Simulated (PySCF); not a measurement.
Gas-phase reaction: t-C₂H₂Cl₂ + C₄H₆ (butadiene) = 2 CCl + 2 C₂H₄

Computed with PySCF (xtb for GFN2) and rigid-rotor harmonic-oscillator thermochemistry at 1 bar. † marks an energy on the PBE0/def2-TZVP geometry and frequencies; other levels use their own. CCSD(T) freezes the core. Open shells (unrestricted): CCl (multiplicity 2); the rest are closed-shell singlets. GFN2 has no spin-polarisation term. Spin-orbit splitting is ignored; it lowers the true energy and changes the entropy of CCl. B3LYP is the form with VWN-RPA correlation. CCSD(T) isn't extrapolated to the basis-set limit.

```
level                ΔH°(298 K), kJ
-------------------  --------------
B3LYP/def2-TZVP†                819
CCSD(T)/def2-SVP†               853
CCSD(T)/def2-TZVPP†             ___
GFN2-xTB                        992
PBE/def2-SVP                    ___
PBE0/def2-SVP†                  ___
```

Some entries are withheld; supply them.


- CCSD(T)/def2-TZVPP†, ΔH°(298 K), kJ: 837
- PBE/def2-SVP, ΔH°(298 K), kJ: 906
- PBE0/def2-SVP†, ΔH°(298 K), kJ: 911
